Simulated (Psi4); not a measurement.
**C2H5O− (ethanolate): wB97X-V/def2-SVPD**

Aim: the vertical ionisation energy of C2H5O− (ethanolate) at wB97X-V/def2-SVPD, from 2 runs. 

The results are computed with Psi4 1.11.

4 further runs of the same task are left out: 4 set aside as unsound or not needed. Runs told in other sessions of the task aren't counted.

## 1. The system as given

C2H5O−: 8 atoms, total charge -1, spin state singlet. As SMILES, `CC[O-]`. The shape is that of a PBE0-D4/def2-TZVPD optimisation.

Bond lengths: C1–C2 1.548 Å, C2–O3 1.325 Å, C1–H4 1.103 Å, C1–H5 1.097 Å, C1–H6 1.097 Å, C2–H7 1.138 Å, C2–H8 1.138 Å. Some angles: C1–C2–O3 114.4°, C1–C2–H7 104.5°, C1–C2–H8 104.5°, O3–C2–H7 114.8°, O3–C2–H8 114.8°, C2–C1–H4 112.2°, C2–C1–H5 109.5°, C2–C1–H6 109.5°, H7–C2–H8 102.5°, H4–C1–H5 108.9°.

## 2. A single-point energy at wB97X-V/def2-SVPD

c2h5o.dat

```
memory 2200 MB

molecule m {
  -1 1
  C
  C 1 1.547856
  O 2 1.325261 1 114.36665
  H 1 1.103057 2 112.16064 3 -179.99715
  H 1 1.096849 4 108.9262 2 121.44085
  H 1 1.096864 5 107.61883 4 -117.94662
  H 2 1.137865 3 114.78954 1 120.81478
  H 2 1.137871 7 102.46358 3 -125.10481
  units angstrom
  symmetry c1
}

set {
  basis def2-SVPD
  puream true
  e_convergence 1e-09
  d_convergence 1e-08
  scf_type pk
  dft_radial_points 99
  dft_spherical_points 590
}

energy_value, wavefunction = energy('wb97x-v', return_wfn=True)
print_variables()
```

The run is started by

```console
$ psi4 -i c2h5o.dat -o c2h5o.out -n 1
```

c2h5o.out (excerpt; [...] marks lines left out):

```text
[...]
  Running in c1 symmetry.
[...]
  Nuclear repulsion =   74.411631103541069
[...]
  Multiplicity = 1
[...]
  Nalpha       = 13
  Nbeta        = 13
[...]
    Number of basis functions: 103
[...]
   @RKS iter   1:  -153.94121373490367   -3.98319e-01   7.81373e-03 DIIS/ADIIS
[...]
   @RKS iter  13:  -154.27007466985941   -1.46372e-11   4.80881e-09 DIIS
[...]
    Orbital Energies [Eh]
    ---------------------
    Doubly Occupied:
       1A    -18.892913     2A    -10.101334     3A    -10.080841
       4A     -0.816063     5A     -0.642304     6A     -0.481343
       7A     -0.355149     8A     -0.333912     9A     -0.276373
      10A     -0.255942    11A     -0.227643    12A     -0.072527
      13A     -0.069673
[...]
  @RKS Final Energy:  -154.27007466985941
   => Energetics <=
    Nuclear Repulsion Energy =             74.4116311035410689
    One-Electron Energy =                -362.4230408995045423
    Two-Electron Energy =                 148.3572683061749444
    DFT Exchange-Correlation Energy =     -14.7187721437688062
    Empirical Dispersion Energy =           0.0000000000000000
    VV10 Nonlocal Energy =                  0.1028389636978972
    Total Energy =                       -154.2700746698594116
[...]
 Multipole Moments:
 ------------------------------------------------------------------------------------
     Multipole            Electronic (a.u.)      Nuclear  (a.u.)        Total (a.u.)
 ------------------------------------------------------------------------------------
 L = 1.  Multiply by 2.5417464519 to convert [e a0] to [Debye]
 Dipole X            :         -0.0000177            0.0000095           -0.0000082
 Dipole Y            :         -2.0622314            3.0551012            0.9928698
 Dipole Z            :          2.1707367           -3.3214956           -1.1507589
 Magnitude           :                                                    1.5198804
[...]
```

Wall time 2.1 min (1 thread of Intel Xeon Platinum 8488C (Sapphire Rapids), shared host); peak memory 1.2 GiB.

## 3. Doublet neutral C2H5O at the same level

c2h5o_ase.py

```python
import numpy as np
from ase.calculators.psi4 import Psi4
from ase import Atoms

atoms = Atoms(['C', 'C', 'O', 'H', 'H', 'H', 'H', 'H'], positions=[
    [-0.440680, 0.576090, -0.258010],
    [0.455590, -0.573780, 0.261950],
    [1.696460, -0.210870, 0.553250],
    [-1.463760, 0.234370, -0.488810],
    [0.003400, 1.006710, -1.163790],
    [-0.492690, 1.370710, 0.496300],
    [0.369470, -1.383990, -0.532330],
    [-0.127780, -1.019260, 1.131420],
])
calc = Psi4(atoms=atoms, method='wb97x-v', basis='def2-SVPD', memory='2200MB', num_threads=1, charge=0, multiplicity=2, label='calc', reference='uks')
calc.psi4.set_options({'puream': True, 'e_convergence': 1e-09, 'd_convergence': 1e-08, 'scf_type': 'pk', 'dft_radial_points': 99, 'dft_spherical_points': 590, 'maxiter': 100})
atoms.calc = calc

print(f'energy: {atoms.get_potential_energy():.6f} eV')
```

The run is started by

```console
$ python c2h5o_ase.py
```

calc.dat (excerpt; [...] marks lines left out):

```text
[...]
  Running in c1 symmetry.
[...]
  Nuclear repulsion =   74.411617335371673
[...]
  Multiplicity = 2
[...]
  Nalpha       = 13
  Nbeta        = 12
[...]
    Number of basis functions: 103
[...]
   @UKS iter   1:  -154.03757286940359   -4.94680e-01   5.26662e-03 DIIS/ADIIS
[...]
   @UKS iter  14:  -154.20763865242330   -1.64846e-12   4.72832e-09 DIIS
[...]
   @S^2 Observed:                7.548910625E-01
[...]
    Orbital Energies [Eh]
    ---------------------
    Alpha Occupied:
       1A    -19.277132     2A    -10.353106     3A    -10.280954
       4A     -1.169299     5A     -0.869891     6A     -0.732396
       7A     -0.619448     8A     -0.587297     9A     -0.543218
      10A     -0.502669    11A     -0.493509    12A     -0.427327
      13A     -0.392224
    Alpha Virtual:
      14A      0.085106    15A      0.116571    16A      0.138249
      17A      0.149406    18A      0.175398    19A      0.181574
      20A      0.187497    21A      0.214175    22A      0.214462
      23A      0.230831    24A      0.247979    25A      0.259584
[...]
  @UKS Final Energy:  -154.20763865242330
   => Energetics <=
    Nuclear Repulsion Energy =             74.4116173353716732
    One-Electron Energy =                -355.7122403357062126
    Two-Electron Energy =                 141.5824930127857328
    DFT Exchange-Correlation Energy =     -14.5898576711098595
    Empirical Dispersion Energy =           0.0000000000000000
    VV10 Nonlocal Energy =                  0.1003490062353698
    Total Energy =                       -154.2076386524232987
  UHF NO Occupations:
  HONO-2 :   11  A 1.9995395
  HONO-1 :   12  A 1.9985872
[...]
 Multipole Moments:
 ------------------------------------------------------------------------------------
     Multipole            Electronic (a.u.)      Nuclear  (a.u.)        Total (a.u.)
 ------------------------------------------------------------------------------------
 L = 1.  Multiply by 2.5417464519 to convert [e a0] to [Debye]
 Dipole X            :          3.4813494           -4.2623356           -0.7809862
 Dipole Y            :         -0.7649788            0.5211216           -0.2438572
 Dipole Z            :          1.2081729           -1.3881322           -0.1799593
 Magnitude           :                                                    0.8377298
[...]
```

On the terminal:

```text
energy: -4196.203583 eV
```

It took 2.4 min on 1 thread of Intel Xeon Platinum 8488C (Sapphire Rapids), shared host; peak memory 1.2 GiB.

## 4. Results

Level: wB97X-V/def2-SVPD.

| quantity | value |
| --- | --- |
| singlet C2H5O−: total energy | -154.27007 Eh |
| singlet C2H5O−: HOMO energy | -1.90 eV |
| singlet C2H5O−: LUMO energy | 6.59 eV |
| singlet C2H5O−: HOMO–LUMO gap (to an unbound level, set by the basis) | 8.48 eV |
| doublet neutral C2H5O: total energy | -154.20764 Eh |
| doublet neutral C2H5O: dipole moment | 2.13 D |
| doublet neutral C2H5O: HOMO energy (highest over α and β) | -10.15 eV |
| doublet neutral C2H5O: LUMO energy (lowest over α and β) | -1.66 eV |
| doublet neutral C2H5O: ⟨S²⟩ | 0.755 |
| vertical detachment energy (to the doublet neutral) | 1.699 eV |

**Reading.** Removing an electron at fixed nuclei costs 1.70 eV (164 kJ/mol). The negative HOMO energy of the first species, 1.90 eV, lies 0.20 eV above that difference.
